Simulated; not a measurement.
**Reading a saddle point**

A first-order saddle point of C3H5NO, singlet, PBE0-D4/def2-TZVP, with one imaginary mode of 1009i cm⁻¹:

```xyz
10
angstrom
H -0.7381 0.1423 1.1642
N 0.4568 -0.3923 1.3195
C 0.9440 -0.4211 0.1145
H 1.9421 -0.8200 -0.0755
C 0.1735 0.0690 -0.9613
C -1.0810 0.5640 -0.6795
O -1.5719 0.5972 0.5070
H 1.0424 -0.7530 2.0581
H 0.5515 0.0579 -1.9720
H -1.7192 0.9557 -1.4750
```

Program: an electronic-structure code. Basis: def2-TZVPP and def2-QZVPP. Cores are frozen in the correlated methods. Extrapolation: Hartree–Fock as exp(−7.88 √X), correlation as X^−2.97.

Question: Which contacts change along the imaginary mode, and what lies on either side? (A judgement: the text doesn't fix the answer.)

Answer: Computed: The step is C₃H₅NO (NC=CC=O) → C₃H₅NO (N=CC=CO). Shortening one way: H1–O7; lengthening the same way: H1–N2.
```json
{"pair": "H1–O7", "one side (Å)": "1.90", "saddle (Å)": "1.16", "other side (Å)": "1.02"}
{"pair": "H1–N2", "one side (Å)": "1.02", "saddle (Å)": "1.32", "other side (Å)": "1.59"}
```

Question: Which side is lower, and how far does the saddle lie above each? (An estimate is asked for; the value comes from the calculation.)

Answer: The calculation gives: The side with H1–N2 short is lower by 0.255 eV; the saddle lies 0.380 eV above it and 0.126 eV above the other (CCSD(T) at an estimated basis limit (MP2 extrapolated from triple and quadruple zeta, plus CCSD(T) − MP2 in triple zeta); electronic energies).

T1 diagnostic: at most 0.019.

For scale, one of the runs: CCSD(T)/def2-TZVPP, 225 basis functions, launched by `dft run in.yaml --threads 4 --pin off --events-out ev --progress --plain --max-ram 9574MiB`. Time: 51 s of wall clock on 4 CPU threads of an Intel Xeon Platinum 8375C; the host was shared. Peak host memory: 4 GiB.
